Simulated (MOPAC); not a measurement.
# A workflow on C3H4FN (SMILES NC1C=C1F)

Aim: a structure relaxation (singlet C3H4FN, PM6-D3H4), then a geometry optimisation (singlet C3H4FN, PM6-D3H4), then a calculation of the kind “saddle” (singlet C3H4FN, PM6-D3H4), then a transition-state search (singlet C3H4FN, PM6-D3H4), then the harmonic vibrations (singlet C3H4FN, PM6-D3H4), then the intrinsic reaction coordinate (singlet C3H4FN, PM6-D3H4) of C3H4FN. 

The calculation is run with MOPAC 23.2.5.

### 1 Starting point

C3H4FN has 9 atoms, charge 0, and is taken as a singlet. As SMILES, `NC1C=C1F`. The coordinates come from a GFN2-xTB relaxation. This is one conformer, not always the lowest. The run starts from this shape.

Bond lengths: N1–C2 1.434 Å, C2–C3 1.514 Å, C2–C4 1.493 Å, C3–C4 1.300 Å, C4–F5 1.325 Å, N1–H6 1.014 Å, N1–H7 1.014 Å, C2–H8 1.087 Å, C3–H9 1.062 Å. Some angles: N1–C2–C3 120.2°, N1–C2–C4 123.4°, C3–C2–C4 51.2°, C2–C3–C4 63.5°, C2–C4–C3 65.2°, C2–C4–F5 147.3°, C3–C4–F5 147.4°, N1–C2–H8 110.5°, C3–C2–H8 120.1°, C4–C2–H8 119.9°.

### 2 A structure relaxation at PM6-D3H4 (run 1)

The input, c3h4fn.mop:

```
PM6-D3H4 GNORM=0.2 CYCLES=200 THREADS=1 AUX(PRECISION=6)
C3H4FN, PM6-D3H4

N     -1.086910 1    -0.346680 1    -0.899560 1
C      0.104470 1    -0.531180 1    -0.123540 1
C      0.206610 1     0.056360 1     1.268500 1
C      0.956890 1     0.597120 1     0.354900 1
F      1.840910 1     1.535280 1     0.047600 1
H     -1.539970 1     0.533820 1    -0.680720 1
H     -0.886960 1    -0.371610 1    -1.893650 1
H      0.555020 1    -1.495950 1    -0.342100 1
H     -0.150060 1     0.022850 1     2.268560 1
```

Started as:

```console
mopac c3h4fn.mop
```

c3h4fn.out:

```text
MOPAC v23.2.5
PM6-D3H4 CALCULATION RESULTS
[...]
 *  GNORM      - EXIT WHEN GRADIENT NORM DROPS BELOW 0.200
[...]
           Empirical Formula: C3 H4 N F  =     9 atoms
      MOLECULAR POINT GROUP   :   C1
[...]
 CYCLE:     1 TIME:   0.008 TIME LEFT:  2.00D  GRAD.:   300.423 HEAT:  31.16995
[...]
 CYCLE:    34 TIME:   0.000 TIME LEFT:  2.00D  GRAD.:     0.110 HEAT:  27.03806
[...]
     SCF FIELD WAS ACHIEVED
[...]
          FINAL HEAT OF FORMATION =         27.03806 KCAL/MOL =     113.12722 KJ/MOL
          COSMO AREA              =        106.55 SQUARE ANGSTROMS
          COSMO VOLUME            =         89.46 CUBIC ANGSTROMS
          GRADIENT NORM           =          0.11019          =       0.03673 PER ATOM
          IONIZATION POTENTIAL    =          9.559920 EV
          HOMO LUMO ENERGIES (EV) =         -9.560  0.353
          NO. OF FILLED LEVELS    =         14
          MOLECULAR WEIGHT        =         73.0697         POINT GROUP:  C1
[...]
              NET ATOMIC CHARGES AND DIPOLE CONTRIBUTIONS
  ATOM NO.   TYPE          CHARGE      No. of ELECS.   s-Pop       p-Pop
    1          N          -0.527760        5.5278     1.57413     3.95363
    2          C           0.021856        3.9781     1.08526     2.89289
    3          C          -0.265123        4.2651     1.13142     3.13370
    4          C           0.011373        3.9886     1.11790     2.87073
    5          F          -0.063121        7.0631     1.96552     5.09760
    6          H           0.228103        0.7719     0.77190
    7          H           0.230950        0.7690     0.76905
    8          H           0.162160        0.8378     0.83784
    9          H           0.201561        0.7984     0.79844
 DIPOLE           X         Y         Z       TOTAL
 POINT-CHG.    -0.460    -0.724    -0.216     0.884
 HYBRID         0.563     1.304    -0.241     1.441
 SUM            0.103     0.580    -0.458     0.746
[...]
 * JOB ENDED NORMALLY *
[...]
```

Run time: 0.16 s. Hardware: 1 thread of Arm Neoverse N1, shared host.

The path in brief:

| step | energy from the first frame kept (eV) | largest force (eV/Å) |
| --- | --- | --- |
| 0 | 0.0000 | 9.5974 |
| 2 | -0.1153 | 2.6934 |
| 4 | -0.1665 | 1.3624 |
| 6 | -0.1734 | 1.1429 |
| 8 | -0.1763 | 0.0837 |
| 10 | -0.1776 | 0.0860 |
| 12 | -0.1780 | 0.0469 |
| 14 | -0.1783 | 0.0527 |
| 16 | -0.1785 | 0.0340 |
| 18 | -0.1787 | 0.0249 |
| 20 | -0.1789 | 0.0148 |
| 22 | -0.1789 | 0.0111 |
| 24 | -0.1790 | 0.0152 |
| 26 | -0.1790 | 0.0143 |
| 28 | -0.1791 | 0.0150 |
| 30 | -0.1792 | 0.0083 |
| 32 | -0.1792 | 0.0086 |
| 33 | -0.1792 | 0.0024 |

After the run. Bond lengths: N1–C2 1.452 Å, C2–C3 1.527 Å, C2–C4 1.515 Å, C3–C4 1.324 Å, C4–F5 1.295 Å, N1–H6 1.026 Å, N1–H7 1.027 Å, C2–H8 1.103 Å, C3–H9 1.047 Å. Some angles: N1–C2–C3 119.7°, N1–C2–C4 123.0°, C3–C2–C4 51.6°, C2–C3–C4 63.7°, C2–C4–C3 64.7°, C2–C4–F5 146.3°, C3–C4–F5 149.0°, N1–C2–H8 111.3°, C3–C2–H8 119.8°, C4–C2–H8 119.5°.

### 3 Base: a structure relaxation at PM6-D3H4 (run 2)

The input, mol.mop:

```
PM6-D3H4 CYCLES=200 GNORM=0.2 AUX(PRECISION=6) THREADS=1
PM6-D3H4 optimise

N -1.086910 1 -0.346680 1 -0.899560 1
C 0.104470 1 -0.531180 1 -0.123540 1
C 0.206610 1 0.056360 1 1.268500 1
C 0.956890 1 0.597120 1 0.354900 1
F 1.840910 1 1.535280 1 0.047600 1
H -1.539970 1 0.533820 1 -0.680720 1
H -0.886960 1 -0.371610 1 -1.893650 1
H 0.555020 1 -1.495950 1 -0.342100 1
H 1.545078 1 1.422260 1 0.653999 1
```

Started as:

```console
mopac mol.mop
```

mol.out:

```text
MOPAC v23.2.5
PM6-D3H4 CALCULATION RESULTS
[...]
 *  GNORM      - EXIT WHEN GRADIENT NORM DROPS BELOW 0.200
[...]
           Empirical Formula: C3 H4 N F  =     9 atoms
      MOLECULAR POINT GROUP   :   C1
[...]
 CYCLE:     1 TIME:   0.012 TIME LEFT:  2.00D  GRAD.:  1671.098 HEAT:  359.1749
[...]
 CYCLE:   112 TIME:   0.004 TIME LEFT:  2.00D  GRAD.:     0.153 HEAT:  45.60619
[...]
     SCF FIELD WAS ACHIEVED
[...]
          FINAL HEAT OF FORMATION =         45.60619 KCAL/MOL =     190.81630 KJ/MOL
          COSMO AREA              =        121.66 SQUARE ANGSTROMS
          COSMO VOLUME            =        105.60 CUBIC ANGSTROMS
          GRADIENT NORM           =          0.15322          =       0.05107 PER ATOM
          IONIZATION POTENTIAL    =          9.754176 EV
          HOMO LUMO ENERGIES (EV) =         -9.754 -0.313
          NO. OF FILLED LEVELS    =         14
          MOLECULAR WEIGHT        =         73.0697         POINT GROUP:  C1
[...]
              NET ATOMIC CHARGES AND DIPOLE CONTRIBUTIONS
  ATOM NO.   TYPE          CHARGE      No. of ELECS.   s-Pop       p-Pop
    1          N          -0.465557        5.4656     1.45728     4.00828
    2          C           0.401567        3.5984     1.09606     2.50237
    3          C           0.327282        3.6727     1.70854     1.96417
    4          C          -0.919040        4.9190     1.14572     3.77332
    5          F          -0.318933        7.3189     1.96622     5.35271
    6          H           0.281357        0.7186     0.71864
    7          H           0.263676        0.7363     0.73632
    8          H           0.123740        0.8763     0.87626
    9          H           0.305908        0.6941     0.69409
 DIPOLE           X         Y         Z       TOTAL
 POINT-CHG.    -1.553    -1.393    -1.894     2.818
 HYBRID        -0.626    -0.506    -2.001     2.157
 SUM           -2.178    -1.900    -3.895     4.851
[...]
 * JOB ENDED NORMALLY *
[...]
```

Run time: 0.42 s. Hardware: 1 thread of Arm Neoverse N1, shared host.

Step by step:

| step | energy from the first frame kept (eV) | largest force (eV/Å) |
| --- | --- | --- |
| 0 | 0.0000 | 52.1342 |
| 5 | -9.1993 | 7.2626 |
| 10 | -12.6522 | 5.4473 |
| 15 | -13.3888 | 1.7049 |
| 20 | -13.4911 | 0.2090 |
| 25 | -13.5028 | 0.2616 |
| 30 | -13.5288 | 0.5000 |
| 35 | -13.5576 | 0.5960 |
| 40 | -13.5773 | 0.3501 |
| 45 | -13.5858 | 0.1159 |
| 50 | -13.5861 | 0.0300 |
| 55 | -13.5865 | 0.0145 |
| 60 | -13.5868 | 0.1316 |
| 65 | -13.5871 | 0.0396 |
| 70 | -13.5887 | 0.0581 |
| 75 | -13.5905 | 0.0568 |
| 80 | -13.5908 | 0.3402 |
| 85 | -13.5924 | 0.0795 |
| 90 | -13.5935 | 0.0819 |
| 95 | -13.5959 | 0.0993 |
| 100 | -13.5973 | 0.0899 |
| 105 | -13.5976 | 0.0275 |
| 110 | -13.5976 | 0.0066 |
| 111 | -13.5976 | 0.0042 |

After the run. Bond lengths: N1–C2 1.370 Å, C2–C4 1.337 Å, C3–C4 1.312 Å, N1–H6 1.022 Å, N1–H7 1.015 Å, C2–H8 1.105 Å, F5–H9 0.973 Å. Angles: N1–C2–C4 122.4°, C2–C4–C3 174.4°, N1–C2–H8 116.1°, C4–C2–H8 121.5°, C2–N1–H6 119.7°, C2–N1–H7 122.0°, H6–N1–H7 118.3°.

### 4 A calculation of the kind “saddle” at PM6-D3H4 (run 3)

The input, run.mop:

```
PM6-D3H4 XYZ BAR=0.05 SADDLE AUX(PRECISION=9) THREADS=1
C3H4FN
NC1C=C1F
N     -1.089527    -0.343244    -0.912505
C      0.113822    -0.531334    -0.121266
C      0.198037     0.067980     1.280940
C      0.973681     0.619277     0.359845
F      1.847311     1.518693     0.037721
H     -1.618508     0.489149    -0.631358
H     -0.883245    -0.342954    -1.918160
H      0.581587    -1.508026    -0.329106
H     -0.180495    -0.005923     2.253994

N     -0.616479    -0.017089    -1.251946
C     -0.044964    -0.775344    -0.265000
C      0.518127     0.116761     2.160952
C      0.268150    -0.273844     0.933723
F      1.766081     2.069140    -0.424791
H     -0.801148     0.974538    -1.085528
H     -0.816098    -0.395381    -2.172767
H      0.138927    -1.836487    -0.512635
H      1.540727     1.440375     0.282409
```

Started as:

```console
mopac run.mop
```

run.out:

```text
MOPAC v23.2.5
PM6-D3H4 CALCULATION RESULTS
[...]
           Empirical Formula: C3 H4 N F  =     9 atoms
      MOLECULAR POINT GROUP   :   C1
[...]
 GRADIENT NORM       0.153933
[...]
 GRADIENT NORM      21.762959
[...]
 GRADIENT NORM      17.875397
[...]
     SCF FIELD WAS ACHIEVED
[...]
          FINAL HEAT OF FORMATION =         68.13404 KCAL/MOL =     285.07281 KJ/MOL
          COSMO AREA              =        109.42 SQUARE ANGSTROMS
          COSMO VOLUME            =         93.03 CUBIC ANGSTROMS
          GRADIENT NORM           =          6.93265          =       2.31088 PER ATOM
          IONIZATION POTENTIAL    =          8.789655 EV
          HOMO LUMO ENERGIES (EV) =         -8.790 -1.480
          NO. OF FILLED LEVELS    =         14
          MOLECULAR WEIGHT        =         73.0697         POINT GROUP:  C1
[...]
                             CARTESIAN COORDINATES
   1    N       -0.685287091    -0.328448879    -1.489666274
   2    C       -0.182048144    -0.802478293    -0.358335927
   3    C        1.003390759     0.445524507     1.646255647
   4    C        0.454962447     0.090848678     0.517690079
   5    F        0.444854924     1.486826247    -0.662099436
   6    H       -0.474065378     0.762170253    -1.630638643
   7    H       -1.128558945    -0.899151091    -2.199489668
   8    H       -0.256740848    -1.867586549    -0.076519095
   9    H        1.453069262     1.149881749     2.251134612
           Empirical Formula: C3 H4 N F  =     9 atoms
      MOLECULAR POINT GROUP   :   C1
[...]
              NET ATOMIC CHARGES AND DIPOLE CONTRIBUTIONS
  ATOM NO.   TYPE          CHARGE      No. of ELECS.   s-Pop       p-Pop
    1          N          -0.294339        5.2943     1.48293     3.81141
    2          C           0.191488        3.8085     1.11745     2.69107
    3          C          -0.183550        4.1836     1.21371     2.96984
    4          C           0.019727        3.9803     1.11742     2.86285
    5          F          -0.739873        7.7399     1.99388     5.74599
    6          H           0.388964        0.6110     0.61104
    7          H           0.260644        0.7394     0.73936
    8          H           0.166139        0.8339     0.83386
    9          H           0.190800        0.8092     0.80920
 DIPOLE           X         Y         Z       TOTAL
 POINT-CHG.    -2.793    -6.080    -1.071     6.776
 HYBRID        -0.226     0.227    -0.834     0.893
 SUM           -3.019    -5.853    -1.905     6.855
[...]
 * JOB ENDED NORMALLY *
[...]
```

Run time: 1.9 s. Hardware: 1 thread of Arm Neoverse N1, shared host.

### 5 Base: a saddle-point search at PM6-D3H4 (run 4)

The input, mol.mop:

```
PM6-D3H4 TS CYCLES=150 GNORM=0.1 AUX(PRECISION=6) T=10M THREADS=1
C3H4FN charge 0

N -0.685287 1 -0.328449 1 -1.489666 1
C -0.182048 1 -0.802478 1 -0.358336 1
C 1.003391 1 0.445525 1 1.646256 1
C 0.454962 1 0.090849 1 0.517690 1
F 0.444855 1 1.486826 1 -0.662099 1
H -0.474065 1 0.762170 1 -1.630639 1
H -1.128559 1 -0.899151 1 -2.199490 1
H -0.256741 1 -1.867587 1 -0.076519 1
H 1.453069 1 1.149882 1 2.251135 1
```

Started as:

```console
mopac mol.mop
```

mol.out:

```text
MOPAC v23.2.5
PM6-D3H4 CALCULATION RESULTS
[...]
 *  GNORM      - EXIT WHEN GRADIENT NORM DROPS BELOW 0.100
[...]
           Empirical Formula: C3 H4 N F  =     9 atoms
      MOLECULAR POINT GROUP   :   C1
[...]
 CYCLE:     1 TIME:   0.062 TIME LEFT: 10.00M  GRAD.:    16.316 HEAT:  68.21273
[...]
 CYCLE:     8 TIME:   0.004 TIME LEFT: 10.00M  GRAD.:     0.081 HEAT:  67.81566
[...]
     SCF FIELD WAS ACHIEVED
[...]
          FINAL HEAT OF FORMATION =         67.81566 KCAL/MOL =     283.74070 KJ/MOL
          COSMO AREA              =        109.06 SQUARE ANGSTROMS
          COSMO VOLUME            =         92.87 CUBIC ANGSTROMS
          GRADIENT NORM           =          0.08122          =       0.02707 PER ATOM
          IONIZATION POTENTIAL    =          8.612051 EV
          HOMO LUMO ENERGIES (EV) =         -8.612 -1.489
          NO. OF FILLED LEVELS    =         14
          MOLECULAR WEIGHT        =         73.0697         POINT GROUP:  Cs
[...]
              NET ATOMIC CHARGES AND DIPOLE CONTRIBUTIONS
  ATOM NO.   TYPE          CHARGE      No. of ELECS.   s-Pop       p-Pop
    1          N          -0.292324        5.2923     1.47371     3.81861
    2          C           0.184867        3.8151     1.12170     2.69343
    3          C          -0.219950        4.2200     1.20493     3.01502
    4          C           0.043873        3.9561     1.11207     2.84406
    5          F          -0.717562        7.7176     1.99367     5.72390
    6          H           0.382364        0.6176     0.61764
    7          H           0.261540        0.7385     0.73846
    8          H           0.167774        0.8322     0.83223
    9          H           0.189419        0.8106     0.81058
 DIPOLE           X         Y         Z       TOTAL
 POINT-CHG.    -2.603    -6.266    -1.368     6.921
 HYBRID        -0.256     0.308    -0.786     0.882
 SUM           -2.859    -5.958    -2.154     6.950
[...]
 * JOB ENDED NORMALLY *
[...]
```

It took 0.12 s on 1 thread of Arm Neoverse N1, shared host.

Step by step:

| step | energy from the first frame kept (eV) | largest force (eV/Å) |
| --- | --- | --- |
| 0 | 0.0000 | 0.4790 |
| 1 | -0.0031 | 0.2126 |
| 2 | -0.0142 | 0.1273 |
| 3 | -0.0168 | 0.1504 |
| 4 | -0.0172 | 0.0265 |
| 5 | -0.0172 | 0.0140 |
| 6 | -0.0172 | 0.0470 |
| 7 | -0.0172 | 0.0025 |

After the run. Bond lengths: N1–C2 1.327 Å, C2–C4 1.407 Å, C3–C4 1.305 Å, N1–H6 1.109 Å, N1–H7 1.013 Å, C2–H8 1.105 Å, C3–H9 1.029 Å. Angles: N1–C2–C4 119.1°, C2–C4–C3 150.3°, N1–C2–H8 122.4°, C4–C2–H8 118.5°, C2–N1–H6 113.1°, C2–N1–H7 123.8°, C4–C3–H9 156.3°, H6–N1–H7 123.1°. A long bond or contact: C4–F5 1.791 Å.

### 6 Base: vibrational wavenumbers at PM6-D3H4 (run 5)

The input, c3h4fn.mop:

```
FORCE PM6-D3H4 AUX(PRECISION=6) T=10M THREADS=1


N -0.625739 1 -0.362710 1 -1.530389 1
C -0.215056 1 -0.768163 1 -0.335500 1
C 1.046609 1 0.417486 1 1.633407 1
C 0.451499 1 0.142083 1 0.504551 1
F 0.370939 1 1.516338 1 -0.641650 1
H -0.382822 1 0.698995 1 -1.737405 1
H -1.111375 1 -0.957691 1 -2.190647 1
H -0.377615 1 -1.799605 1 0.027375 1
H 1.541152 1 1.004678 1 2.319072 1
```

Started as:

```console
mopac c3h4fn.mop
```

c3h4fn.out:

```text
MOPAC v23.2.5
PM6-D3H4 CALCULATION RESULTS
[...]
           Empirical Formula: C3 H4 N F  =     9 atoms
      MOLECULAR POINT GROUP   :   Cs
[...]
 DIPOLE           X         Y         Z       TOTAL
 POINT-CHG.    -0.123    -6.920     0.008     6.921
 HYBRID        -0.881     0.043    -0.001     0.882
 SUM           -1.004    -6.877     0.007     6.950
          GRADIENT NORM =   0.22095
[...]
         ENERGY IS NOT MEANINGFULL. ZERO POINT ENERGY PRINTED
[...]
 FREQUENCY          -784.53         N 1 -- C 2         +24.1% (-42.9%)      8.6%
[...]
 FREQUENCY           146.74         N 1 -- C 2         +44.6% (255.1%)      0.0%
[...]
 FREQUENCY          2688.66         C 2 -- H 8         +96.9% ( 99.6%)    100.0%
[...]
 FREQUENCY          2734.47         C 3 -- H 9         +78.8% ( 94.6%)     99.8%
[...]
 FREQUENCY          2794.10         N 1 -- H 7         +95.7% ( 98.6%)     99.9%
[...]
 FREQUENCY          3638.21         C 3 -- C 4         +54.0% ( 96.7%)     99.7%
[...]
           FORCE CONSTANT IN CARTESIAN COORDINATES (Millidynes/A)
    ATOM   CHEMICAL       X               Y               Z
   NUMBER   SYMBOL  FORCE CONSTANT  FORCE CONSTANT  FORCE CONSTANT
      1       N       12.310742        7.399010        1.139856
      2       C       12.217302        9.418641        2.195153
      3       C       33.909926       15.775526        0.985231
      4       C       31.466918       17.808921        1.067242
      5       F       -0.558662        1.018656        0.087688
      6       H        1.752951        1.390525        0.415315
      7       H        2.103082        3.215590        0.226195
      8       H        1.762168        3.108004        0.381658
      9       H        1.705687        2.853034        0.341046
[...]
 * JOB ENDED NORMALLY *
[...]
```

It took 0.22 s on 1 thread of Arm Neoverse N1, shared host.

### 7 Base: a reaction path at PM6-D3H4 (path step 0.2 angstrom) (run 6)

The input, input.mop:

```
pm6-d3h4 x-priority=0.2 irc=1* cycles=60 aux(precision=6) t=10m threads=1
C3H4FN charge 0

N     -0.625739 +1    -0.362710 +1    -1.530389 +1
C     -0.215056 +1    -0.768163 +1    -0.335500 +1
C      1.046609 +1     0.417486 +1     1.633407 +1
C      0.451499 +1     0.142083 +1     0.504551 +1
F      0.370939 +1     1.516338 +1    -0.641650 +1
H     -0.382822 +1     0.698995 +1    -1.737405 +1
H     -1.111375 +1    -0.957691 +1    -2.190647 +1
H     -0.377615 +1    -1.799605 +1     0.027375 +1
H      1.541152 +1     1.004678 +1     2.319072 +1
```

Started as:

```console
mopac input.mop
```

input.out:

```text
MOPAC v23.2.5
PM6-D3H4 CALCULATION RESULTS
[...]
          CARTESIAN COORDINATES
    NO.       ATOM           X           Y           Z
     1         N         -0.6257     -0.3627     -1.5304
     2         C         -0.2151     -0.7682     -0.3355
     3         C          1.0466      0.4175      1.6334
     4         C          0.4515      0.1421      0.5046
     5         F          0.3709      1.5163     -0.6417
     6         H         -0.3828      0.6990     -1.7374
     7         H         -1.1114     -0.9577     -2.1906
     8         H         -0.3776     -1.7996      0.0274
     9         H          1.5412      1.0047      2.3191
           Empirical Formula: C3 H4 N F  =     9 atoms
      MOLECULAR POINT GROUP   :   Cs
[...]
 DIPOLE           X         Y         Z       TOTAL
 POINT-CHG.    -0.123    -6.920     0.008     6.921
 HYBRID        -0.881     0.043    -0.001     0.882
 SUM           -1.004    -6.877     0.007     6.950
          GRADIENT NORM =   0.17278
[...]
     POINT   POTENTIAL  +  ENERGY LOST   =   TOTAL      ERROR    REF%   MOVEMENT
       1      67.81566      0.00000         67.81566   0.00000     1   %  0.0000
[...]
     POINT   POTENTIAL  +  ENERGY LOST   =   TOTAL      ERROR    REF%   MOVEMENT
       1      67.81566      0.00000         67.81566   0.00000     1   %  0.0000
[...]
 * JOB ENDED NORMALLY *
[...]
```

Wall time 6.9 s (1 thread of Arm Neoverse N1, shared host).

The path in brief:

| step | energy from the first frame kept (eV) |
| --- | --- |
| 0 | 0.0000 |
| 2 | 0.0143 |
| 4 | 0.0538 |
| 6 | 0.1251 |
| 8 | 0.2266 |
| 10 | 0.4039 |
| 12 | 0.6728 |
| 14 | 0.9002 |
| 16 | 0.9884 |
| 18 | 0.7906 |
| 20 | 0.1160 |
| 22 | -0.2549 |
| 24 | -0.5339 |
| 26 | -0.7654 |
| 28 | -0.9461 |
| 30 | -1.0676 |
| 32 | -1.1667 |
| 34 | -1.2332 |
| 36 | -1.2758 |
| 38 | -1.3000 |
| 40 | -1.3115 |
| 42 | -1.3154 |

### 8 Summary of results

| quantity | value |
| --- | --- |
| run 1, PM6-D3H4: dipole moment | 0.75 D |
| run 1, PM6-D3H4: HOMO energy | -9.56 eV |
| run 1, PM6-D3H4: LUMO energy | 0.35 eV |
| run 1, PM6-D3H4: HOMO–LUMO gap | 9.91 eV |
| run 1, PM6-D3H4: heat of formation | 27.0 kcal/mol |
| base, run 2: dipole moment | 4.85 D |
| base, run 2: HOMO energy | -9.75 eV |
| base, run 2: LUMO energy | -0.31 eV |
| base, run 2: HOMO–LUMO gap | 9.44 eV |
| base, run 2: heat of formation | 45.6 kcal/mol |
| run 3, PM6-D3H4: dipole moment | 6.86 D |
| run 3, PM6-D3H4: HOMO energy | -8.79 eV |
| run 3, PM6-D3H4: LUMO energy | -1.48 eV |
| run 3, PM6-D3H4: HOMO–LUMO gap | 7.31 eV |
| run 3, PM6-D3H4: heat of formation | 68.1 kcal/mol |
| base, run 4: dipole moment | 6.95 D |
| base, run 4: HOMO energy | -8.61 eV |
| base, run 4: LUMO energy | -1.49 eV |
| base, run 4: HOMO–LUMO gap | 7.12 eV |
| base, run 4: heat of formation | 67.8 kcal/mol |
| base, run 5: heat of formation | 67.8 kcal/mol |
| base, run 5: lowest harmonic wavenumber | 785i cm⁻¹ (imaginary) |
| base, run 5: highest harmonic wavenumber | 3638 cm⁻¹ |
| base, run 6: heat of formation | 67.8 kcal/mol |

What this shows: The optimisation (run 1, PM6-D3H4) took 33 steps and changed the energy by -0.179 eV. The optimisation (base, run 2) took 111 steps and changed the energy by -13.598 eV. Bonds broke or formed on the way. 1 mode is imaginary (lowest 785i cm⁻¹): a first-order saddle point.
